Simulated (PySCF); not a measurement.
Cartesian coordinates in Å; atom numbers follow the order of the lines, from 1:
```xyz
7

F     1.3093    0.1358   -1.2762
C     0.1366    0.1782   -0.5984
Cl   -1.0956    0.8566   -1.6864
C     0.1048    0.3944    0.8359
C    -0.1857   -0.8147    0.4093
H     0.2255    1.0945    1.6602
H    -0.4793   -1.8401    0.6249
```

- NMR shieldings at PBE0/pcSseg-1/GIAO
- geometry from PBE0-D3(BJ)/def2-SVP
- program: PySCF 2.14
- gas phase, one averaged value for each set of equivalent atoms, one conformer, no relativistic terms

δ = σ(ref) − σ, references computed at the same level: ¹³C (σ = 184.41 ppm), ¹H (σ = 31.27 ppm) against TMS; ¹⁹F (σ = 177.25 ppm) against CFCl3; HCl for ³⁵Cl (σ = 943.27 ppm).

```csv
atoms,nucleus,count,δ (ppm)
C4/C5,¹³C,2,?
H6/H7,¹H,2,8.02
C2,¹³C,1,?
F1,¹⁹F,1,-93.3
Cl3,³⁵Cl,1,291
```

Estimate the values marked ?.

Results:


- C4/C5: 138.3 ppm, alkene CH; as expected for a trigonal carbon in a double bond
- C2: 88.5 ppm, three-membered-ring carbon; 2 electronegative neighbours deshield it

Carbons that carry Cl, above all several Cl atoms, come out too deshielded, partly because spin–orbit coupling is missing. Shifts are as computed. Against solution values, carbons near 30 ppm lie about +2 ppm off and those near 130 ppm about +5 ppm; carbons on Cl a further +5 ppm. Of 1211 compounds with measured shifts, 218 miss one by over three times the rms of a fit or turn the order of signals round; such compounds aren't used in these exercises. Unscaled 19F shifts against computed CFCl3 carry errors that often reach 10 to 50 ppm.

Cost: the PBE0/pcSseg-1 NMR shielding run behind this (7 atoms in its input) took 5.1 s of wall time on one thread (processor not recorded).
